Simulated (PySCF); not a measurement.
Spin-orbit coupling and the first ionisation energy along the halogens

Two-component X2C-1e calculated with PySCF 2.14: MP2 on generalised Hartree-Fock spinors (GMP2), with spin-orbit coupling off and on (screened by Boettger's factors); no Breit or QED terms. Values in eV; the references (NIST) lie between the lowest levels. Elements whose determinants are no pure J levels are left out.

| element | configurations | spin-free | with spin-orbit | shift | reference |
| --- | --- | --- | --- | --- | --- |
| F (x2c-QZVPPall-2c, 1s2 frozen) | [He] 2s2 2p5 → [He] 2s2 2p4 | 17.339 | 17.336 | -0.003 | 17.423 |
| Cl (x2c-QZVPPall-2c, [Ne] frozen) | [Ne] 3s2 3p5 → [Ne] 3s2 3p4 | 12.821 | 12.814 | -0.008 | 12.968 |
| Br (x2c-QZVPPall-2c, [Ne] frozen) | [Ar] 3d10 4s2 4p5 → [Ar] 3d10 4s2 4p4 | 11.726 | 11.669 | -0.056 | 11.814 |
| At (x2c-TZVPall-2c with one added diffuse shell each of s, p, d, f type, [Kr] 4d10 4f14 frozen) | [Xe] 4f14 5d10 6s2 6p5 → [Xe] 4f14 5d10 6s2 6p4 | 9.811 | 9.132 | -0.679 | 9.318 |

Question: Estimate the missing row, I (x2c-QZVPPall-2c, [Ar] 3d10 frozen).

Answer: The calculation gives spin-free 10.487; with spin-orbit 10.319; shift -0.168. The reference value is 10.451.

The largest shift is at At, -0.679 eV, where spin-orbit coupling lowers the species with fewer electrons by more than the one with more (starting occupations 6p1/2^2 6p3/2^3 and 6p1/2^2 6p3/2^2).

What remains against the references is mostly the basis and correlation beyond MP2.
